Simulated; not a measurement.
Input for the program: U-CCSD(T)/cc-pV(D+d)Z on Si2H6 (SMILES [SiH3][SiH3]), a point of a bond scan (R = 5.392 Å). Files ending in .json are basis or fitting sets from the Basis Set Exchange.

Input:
```yaml
crystal:
  periodic: [false, false, false]
  atoms:
    - {symbol: Si, position_ang: [-1.16818991, 0.09529470, -0.01499423]}
    - {symbol: Si, position_ang: [4.20548368, -0.34306092, 0.05397923]}
    - {symbol: H, position_ang: [-1.74824247, -0.84295055, -1.00657633]}
    - {symbol: H, position_ang: [-1.56707583, 1.47655437, -0.37970226]}
    - {symbol: H, position_ang: [-1.72749062, -0.22223836, 1.32155194]}
    - {symbol: H, position_ang: [4.60436960, -1.72432059, 0.41868726]}
    - {symbol: H, position_ang: [4.78553624, 0.59518433, 1.04556133]}
    - {symbol: H, position_ang: [4.76478439, -0.02552786, -1.28256694]}
basis:
  gaussian:
    orbitals: cc-pV_D+d_Z.json
correlation: {method: ccsd_t, electrons: outside_noble_gas}
scf: {omitted_lower_state_checks: [cluster_reference]}
magnetization: {spin_polarized: true, initial_magnetization: 0}
```

It printed:

```
WARN dft: RAYON_NUM_THREADS=2 ignored (pool sized by the plan → 2); use --threads N
Functional definition: HF
these checks for a lower state are left out or cut short: cluster_reference
integrals: 0.09 GiB planned
768 factors; integrals over basis functions are off by at most 1.1e-3 eV
mean field: 0.20 GiB planned
mean field evaluation 1: about -15812.7620 eV, gradient 9.0e0 eV
mean field evaluation 2: about -15812.7626 eV, gradient 9.0e0 eV
mean field evaluation 4: about -15813.7516 eV, gradient 4.5e-1 eV
mean field evaluation 8: about -15813.7531 eV, gradient 1.3e-4 eV
mean field evaluation 16: about -15813.7531 eV, gradient 3.1e-5 eV
mean field evaluation 32: about -15816.8727 eV, gradient 5.6e-1 eV
mean field evaluation 64: about -15815.8224 eV, gradient 6.0e0 eV
mean field -15816.88368521 eV, -581.2597543627 hartree, gradient 6.4e-7 eV, S^2 1.003362; 9 other end points of the search recorded, 0 dependent functions left out
10 core orbitals not correlated
reference -15816.88368521 eV, -581.2597543627 hartree; 7, 7 occupied and 59, 59 virtual orbitals, 768 factors
second order -5.13485228 eV of doubles, -0.00000000 eV of singles
coupled cluster: 0.27 GiB planned
cycle   1  -6.19352949 eV  change    -1.1e0 eV  update   7.5e-2
cycle   2  -6.58345298 eV  change   -3.9e-1 eV  update   2.8e-2
cycle   3  -6.59491013 eV  change   -1.1e-2 eV  update   7.4e-3
cycle   4  -6.59512671 eV  change   -2.2e-4 eV  update   2.0e-3
cycle   5  -6.59445562 eV  change    6.7e-4 eV  update   8.1e-4
cycle   6  -6.59443805 eV  change    1.8e-5 eV  update   4.0e-4
cycle   7  -6.59470443 eV  change   -2.7e-4 eV  update   2.7e-4
cycle   8  -6.59469511 eV  change    9.3e-6 eV  update   2.2e-4
cycle   9  -6.59457990 eV  change    1.2e-4 eV  update   1.7e-4
cycle  10  -6.59467032 eV  change   -9.0e-5 eV  update   7.4e-5
cycle  11  -6.59467367 eV  change   -3.3e-6 eV  update   2.7e-5
cycle  12  -6.59468444 eV  change   -1.1e-5 eV  update   1.2e-5
coupled cluster: 0.27 GiB planned
perturbative correction -0.12105914 eV, -0.0044488414 hartree
Total energy: -15823.59942879 eV, -581.5065533870 hartree
Checks for a lower state left out: cluster_reference
```

Self-consistency was reached. Its determinant has ⟨S²⟩ = 1.00, a mixture of spin states.

Cost: about 10 core-seconds (a rough figure).
